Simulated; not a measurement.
A run for the program: R-B3LYP/def2-TZVPPD on CH4 (SMILES C) with ghost functions, monomers drawn apart or pushed together. Files ending in .json are basis or fitting sets from the Basis Set Exchange.

Input:
```yaml
crystal:
  periodic: [false, false, false]
  atoms:
    - {symbol: C, position_ang: [1.05186797, 0.78871079, 7.27021511]}
    - {symbol: H, position_ang: [0.03501902, 0.69210346, 6.89254375]}
    - {symbol: H, position_ang: [1.46412693, -0.20066258, 7.46154166]}
    - {symbol: H, position_ang: [1.66681444, 1.30075864, 6.53142142]}
    - {symbol: H, position_ang: [1.04077944, 1.36530286, 8.19404874]}
basis:
  gaussian:
    orbitals: def2-TZVPPD.json
    ghost_atoms:
      - {symbol: Ge, position_ang: [-0.18822438, -1.40850771, 0.65348644]}
      - {symbol: Ge, position_ang: [-0.36985753, 0.98919005, 0.25952059]}
      - {symbol: H, position_ang: [0.16948168, -2.13197227, -0.65748595]}
      - {symbol: H, position_ang: [-1.52506734, -1.97019722, 1.16954011]}
      - {symbol: H, position_ang: [0.90448815, -1.71286358, 1.69103819]}
      - {symbol: H, position_ang: [1.02862300, 1.61726476, 0.12085287]}
      - {symbol: H, position_ang: [-1.10313402, 1.68200210, 1.42010308]}
      - {symbol: H, position_ang: [-1.15310441, 1.25490308, -1.03893994]}
hamiltonian:
  xc: {name: B3LYP}
scf: {lower_state_search: off}
```

It printed:

```
WARN dft: RAYON_NUM_THREADS=1 ignored (pool sized by the plan → 1); use --threads N
Functional definition: B3LYP
these checks for a lower state are left out or cut short: stability, starts, cluster_reference, orbital_swaps, neighbouring_geometries, increment
integrals: 0.27 GiB planned
1458 factors; their error is unknown
mean field: 1.81 GiB planned
mean field evaluation 1: about -1097.5674 eV, gradient 5.0e1 eV
mean field evaluation 2: about -1095.4018 eV, gradient 5.4e1 eV
mean field evaluation 4: about -1103.1392 eV, gradient 6.3e-2 eV
mean field evaluation 8: about -1103.1265 eV, gradient 9.7e-4 eV
mean field -1103.12649943 eV, -40.5391511280 hartree, gradient 4.8e-6 eV, S^2 0.000000; 0 other end points of the search recorded, 0 dependent functions left out
reference -1103.12669094 eV, -40.5391581658 hartree; 5, 5 occupied and 310, 310 virtual orbitals, 1458 factors
Total energy: -1103.12669094 eV, -40.5391581658 hartree
Checks for a lower state left out: stability, starts, cluster_reference, orbital_swaps, neighbouring_geometries, increment
```

The run converged.

Cost: roughly 2.8 core-seconds.
